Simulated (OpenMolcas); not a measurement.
# One shape, several levels: BH2S (SMILES [BH]S)

Wanted: a comparison of 3 runs (UB3LYP/STO-3G, UM06-2X/STO-3G, ROMP2/STO-3G) of BH2S. 

The calculation is run with OpenMolcas 26.06.

### 1 The molecule

BH2S: 4 atoms, total charge 0, spin state doublet. As SMILES, `[BH]S`. The B1–S2 distance was set to 2.582 Å, away from the relaxed value.

Bond lengths: B1–H3 1.159 Å, S2–H4 1.355 Å. A long bond or contact: B1–S2 2.582 Å.

### 2 A single-point energy at UB3LYP/STO-3G (run 1)

Contents of input.xyz:

```xyz
4

B      0.598142    -1.076914     1.185658
S     -0.038390     1.109810    -0.031020
H      0.459542    -2.177544     0.848288
H     -0.594920     0.686800    -1.191790
```

Contents of run.inp:

```
&GATEWAY
  BASLIB = $CurrDir
  COORD = input.xyz
  BASIS = STO-3G
  GROUP = NoSym

&SEWARD
  GRIDINPUT
  Grid=UltraFine
  End of Grid

&SCF
  UHF
  SPIN = 2
  KSDFT = B3LYP
  THRESHOLDS = 1e-10 1e-07 1e-07 1e-05
  PRORBITALS = 1 1
```

The basis set STO-3G is read from a file made from the Basis Set Exchange's data (not shown).

Run with:

```sh
export MOLCAS_MEM=1860
pymolcas run.inp > run.log
```

The program printed:

```text
--- Start Module: gateway ---
[...]
--- Stop Module: gateway /rc=_RC_ALL_IS_WELL_ ---
--- Start Module: seward ---
[...]
      Basis functions           16
--- Stop Module: seward /rc=_RC_ALL_IS_WELL_ ---
--- Start Module: scf ---
[...]
       Convergence after  17 Iterations
[...]
::    Total KS-DFT energy                            -419.2957165601
[...]
      Total spin, S                                     0.5064149485
[...]
      Total electronic charge=   23.000000
      Total            charge=   -0.000000
[...]
      Dipole Moment (debye):
      Origin of the operator (angstrom)=    0.1160    0.4917    0.2604
                   X= -2.6320E-02               Y= -1.4164E+00               Z= -1.1473E-01           Total=  1.4213E+00
      Quadrupole Moment (debye*angstrom):
[...]
--- Stop Module: scf /rc=_RC_ALL_IS_WELL_ ---
[...]
```

Run time: 6.6 s. Hardware: 1 thread of Arm Neoverse V1, shared host; peak memory 0.37 GiB.

### 3 The energy at UM06-2X/STO-3G (run 2)

input.xyz is that of step 2.

Contents of run.input:

```
* BH2S Kohn-Sham DFT

&GATEWAY
 BasLib
 $CurrDir
 Coord
 input.xyz
 Basis
 STO-3G
 Group
 NoSym

&SEWARD
 GridInput
 Grid=UltraFine
 End of Grid

&SCF
 UHF
 Spin
 2
 KSDFT
 M062X
 Thresholds
 1e-10 1e-07 1e-07 1e-05
 PrOrbitals
 1 1
```

The basis set STO-3G is read from a file made from the Basis Set Exchange's data (not shown).

Run with:

```sh
export MOLCAS_MEM=1860
pymolcas run.input > run.log
```

The program printed:

```text
--- Start Module: gateway ---
[...]
--- Stop Module: gateway /rc=_RC_ALL_IS_WELL_ ---
--- Start Module: seward ---
[...]
      Basis functions           16
--- Stop Module: seward /rc=_RC_ALL_IS_WELL_ ---
--- Start Module: scf ---
[...]
       Convergence after  17 Iterations
[...]
::    Total KS-DFT energy                            -419.2889575017
[...]
      Total spin, S                                     0.5148186749
[...]
      Total electronic charge=   23.000000
      Total            charge=   -0.000000
[...]
      Dipole Moment (debye):
      Origin of the operator (angstrom)=    0.1160    0.4917    0.2604
                   X=  7.1121E-02               Y= -1.7019E+00               Z=  7.3753E-02           Total=  1.7050E+00
      Quadrupole Moment (debye*angstrom):
[...]
--- Stop Module: scf /rc=_RC_ALL_IS_WELL_ ---
[...]
```

Run time: 7.8 s. Hardware: 1 thread of Arm Neoverse V1, shared host; peak memory 0.37 GiB.

### 4 A single-point energy at ROMP2/STO-3G (run 3)

input.xyz is that of step 3.

Contents of run.inp:

```
* BH2S ROMP2
&GATEWAY
BASLIB=$CurrDir
COORD=input.xyz
BASIS=STO-3G
GROUP=NoSym
&SEWARD
&SCF
UHF
SPIN=2
THRESHOLDS=1e-10 1e-07 1e-07 1e-05
PRORBITALS=1 1
&RASSCF
FILEORB=$Project.UnaOrb
SPIN=2
NACTEL=1 0 0
INACTIVE=11
RAS2=1
OUTORBITALS=Canonical
ORBLISTING=Nothing
&CASPT2
IPEA=0.0
FROZEN=6
```

The basis set STO-3G is read from a file made from the Basis Set Exchange's data (not shown).

Run with:

```sh
export MOLCAS_MEM=1860
pymolcas run.inp > run.log
```

The program printed:

```text
--- Start Module: gateway ---
[...]
--- Stop Module: gateway /rc=_RC_ALL_IS_WELL_ ---
[...]
      Basis functions           16
[...]
       Convergence after  30 Iterations
[...]
::    Total SCF energy                               -418.4958133459
[...]
      Total spin, S                                     0.6761565477
[...]
--- Start Module: rasscf ---
[...]
      Number of active orbitals                  1
[...]
      Spin quantum number                      0.5
[...]
      Active orbitals                            1
[...]
      Number of CSFs                             1
[...]
      Number of root(s) required                 1
[...]
      Convergence after 20 iterations
[...]
      printout of CI-coefficients larger than  0.05 for root  1
      energy=    -418.473432
      conf/sym  1     Coeff  Weight
             1  u   1.00000 1.00000
      Natural orbitals and occupation numbers for root  1
      sym 1:   1.000000
      ************************************************************************************************************************
      *                                                    Final results                                                     *
[...]
::    RASSCF root number  1 Total energy:   -418.47343206
[...]
      Total electronic charge=   23.000000
      Total            charge=   -0.000000
[...]
      Dipole Moment (debye):
      Origin of the operator (angstrom)=    0.1160    0.4917    0.2604
                   X=  1.9238E-01               Y= -1.9630E+00               Z=  3.1293E-01           Total=  1.9970E+00
      Quadrupole Moment (debye*angstrom):
[...]
--- Stop Module: rasscf /rc=_RC_ALL_IS_WELL_ ---
--- Start Module: caspt2 ---
[...]
 ###    WARNING: User changed nr of frozen orbitals.                         ###
 ###############################################################################
[...]
      E2 (Variational):          -0.0670129020
      Total energy:            -418.5404449611
[...]
      Reference weight:           0.94697
[...]
::    CASPT2 Root  1     Total energy:   -418.54044496
[...]
--- Stop Module: caspt2 /rc=_RC_ALL_IS_WELL_ ---
[...]
```

Wall time 2.9 s (1 thread of Arm Neoverse V1, shared host); peak memory 0.37 GiB.

### 5 The series

```
run           level  integration grid  frozen core orbitals  energy (Eh)  dipole moment (D)  HOMO energy (eV)  LUMO energy (eV)  wall time
  1   UB3LYP/STO-3G         UltraFine                     –  -419.295717               1.42             -2.76              0.54      6.6 s
  2  UM06-2X/STO-3G         UltraFine                     –  -419.288958               1.70             -4.13              2.02      7.8 s
  3    ROMP2/STO-3G                 –                     6  -418.540445                  –                 –                 –      2.9 s
```

### 6 Outcome

```
           quantity          value
run 3: total energy  -418.54044 Eh
```

Totals of different functionals can't be ranked against each other. In runs 1, 2, 3 the basis is minimal, so the values are rough. All runs together took 17 s, the longest 7.8 s.
